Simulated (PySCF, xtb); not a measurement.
Homolysis of single bonds, series ethynyl-X. Gas-phase values, no solvent. One relaxed conformer stands for each flexible species; it need not be the lowest. Strings in code marks are SMILES.

Quantity: homolytic bond dissociation enthalpy at 298 K (no spin–orbit term), in kcal/mol. Thermal and zero-point terms are GFN2-xTB rigid-rotor harmonic values (xtb).

A: O–C bond of `C#COC`, giving `C#C[O]` and `[CH3]`
B: C–C bond of `C#CC=O`, giving `[CH]=O` and `[C]#C`
C: S–C bond of `C#CSC`, giving `C#C[S]` and `[CH3]`

**Question.** Rank these by homolytic bond dissociation enthalpy at 298 K (no spin–orbit term) (lowest first), as PBE-D3(BJ)/def2-TZVP (PySCF) gives it.

**Answer.** A (45.7 kcal/mol), C (62.5 kcal/mol), B (117.9 kcal/mol)
